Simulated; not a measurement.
## Rutile SnO2

All values below come from PBE (PAW).

Run with plane-wave cutoff 500 eV, 6×8×1 k mesh (along the axes of the cell as run), gaussian smearing 0.02 eV, scalar-relativistic PAW data made under PBE.

Cell: relaxed at this level.

```
Item                                  Value
--------------------------------  ---------
surface energy of the (100) face  1.06 J/m²
ionisation potential of the slab    7.95 eV
```

The slab of 18 atoms is relaxed and unreconstructed.

Spin–orbit coupling is not included.

Computed values are for the static lattice.
